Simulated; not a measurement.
Elastic constant C44 (GPa) of solids drawn from the class of elemental solids other than molecular ones, at two levels: PBE (plane waves, PAW), and PBEsol (PAW).

| solid | PBE | PBEsol | shift (%) |
|---|---|---|---|
| hcp Hf | 53.8 | 52.4 | -2.6 |
| fcc Ni | 133 | 154 | +15.8 |
| bcc Li | 11.6 | 11.6 | 0.0 |
| fcc Al | 27.7 | 31.0 | +11.9 |
| fcc Ir | 256 | 283 | +10.5 |
| hcp Be | 168 | 170 | +1.2 |
| bcc K | 2.77 | 2.93 | +5.8 |

The shifts run from -2.6 % to +15.8 %, with a median of +5.8 %.

Over all 7 rows PBEsol is the larger in 5.

The program's runs of these crystals have no spin polarisation, but for fcc Ni.

Density-functional runs with spin start from parallel moments for fcc Ni.

Spin–orbit coupling is left out, also for the solids with elements from indium on (hcp Hf, fcc Ir); its size isn't shown.

Each level is taken at its own relaxed cell. The program's density-functional and Hartree–Fock values are scalar-relativistic unless marked +SOC, with PAW data made under PBE.

The program is a first-principles code.
